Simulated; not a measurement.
A run for the program: R-SVWN5/def2-TZVPPD on SiH4 (SMILES [SiH4]) with ghost functions. Files ending in .json are basis or fitting sets from the Basis Set Exchange.

Input:
```yaml
crystal:
  periodic: [false, false, false]
  atoms:
    - {symbol: Si, position_ang: [-0.01737863, 0.16683280, 3.90221691]}
    - {symbol: H, position_ang: [-0.82371465, -1.04963302, 3.65920994]}
    - {symbol: H, position_ang: [1.11792253, 0.20079173, 2.95259251]}
    - {symbol: H, position_ang: [0.50404917, 0.14752491, 5.28788757]}
    - {symbol: H, position_ang: [-0.85823361, 1.36847307, 3.70612891]}
basis:
  gaussian:
    orbitals: def2-TZVPPD.json
    ghost_atoms:
      - {symbol: Si, position_ang: [0.01753434, -0.16762224, -0.10150452]}
      - {symbol: H, position_ang: [1.06879216, 0.87345654, -0.08739598]}
      - {symbol: H, position_ang: [-1.07625700, 0.22539958, 0.81558087]}
      - {symbol: H, position_ang: [0.58978556, -1.45799786, 0.34195421]}
      - {symbol: H, position_ang: [-0.52126322, -0.30918478, -1.47336801]}
hamiltonian:
  xc: {name: SVWN5}
scf: {lower_state_search: off}
```

The log:

```
WARN dft: RAYON_NUM_THREADS=1 ignored (pool sized by the plan → 1); use --threads N
Functional definition: SVWN5
these checks for a lower state are left out or cut short: stability, starts, cluster_reference, orbital_swaps, neighbouring_geometries, increment
integrals: 0.13 GiB planned
1051 factors; their error is unknown
mean field: 0.95 GiB planned
mean field evaluation 1: about -7908.6661 eV, gradient 1.6e1 eV
mean field evaluation 2: about -7909.3026 eV, gradient 1.0e1 eV
mean field evaluation 4: about -7909.6834 eV, gradient 1.7e-1 eV
mean field evaluation 8: about -7909.6686 eV, gradient 2.5e-1 eV
mean field -7909.66862333 eV, -290.6749605414 hartree, gradient 3.8e-6 eV, S^2 0.000000; 0 other end points of the search recorded, 0 dependent functions left out
reference -7909.66866040 eV, -290.6749619036 hartree; 9, 9 occupied and 223, 223 virtual orbitals, 1051 factors
Total energy: -7909.66866040 eV, -290.6749619036 hartree
Checks for a lower state left out: stability, starts, cluster_reference, orbital_swaps, neighbouring_geometries, increment
```

The calculation finished and met its thresholds.

Cost: about 2.3 core-seconds (a rough figure).
